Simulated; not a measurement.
Species: antimony atom, Sb, charge 0, multiplicity 4.

Basis-set convergence of Hartree-Fock and CCSD(T) correlation energies (hartree) with the program. Valence correlation only, unless marked. UHF or UKS for open shells. Spin-orbit coupling is left out. The frozen core is the preceding noble-gas configuration, with the filled d and f shells of earlier blocks. In def2 rows, elements after Kr have scalar-relativistic effective core potentials.

```json
[
 {"basis": "def2-SVPD", "functions": "32", "E(HF)": "-239.27353", "E(corr, CCSD(T))": "-0.06141"},
 {"basis": "def2-TZVPPD", "functions": "56", "E(HF)": "-239.27734", "E(corr, CCSD(T))": "-0.07559"},
 {"basis": "def2-QZVPPD", "functions": "88", "E(HF)": "-239.27798", "E(corr, CCSD(T))": "-0.08016"}
]
```

Extrapolating the two largest sets (X = 3 and 4) as X^-3: E(corr) = (64·(-0.08016) - 27·(-0.07559))/37 = -0.0835 Eh, an estimate of the basis-set limit. The largest set recovers 96.0 % of it, the smallest 73.6 %.
